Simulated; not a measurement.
## fcc Al: surface energy of the (211) face by level of theory

No measured value is used here.

| level (code) | value (J/m²) |
|---|---|
| LDA | 1.12 |
| PBE | 0.95 |
| r²SCAN | 1.08 |

Computed faces are unreconstructed. Each level is taken at its own relaxed cell. The program's density-functional and Hartree–Fock values are scalar-relativistic unless marked +SOC, with PAW data made under PBE.

The program is an electronic-structure code.
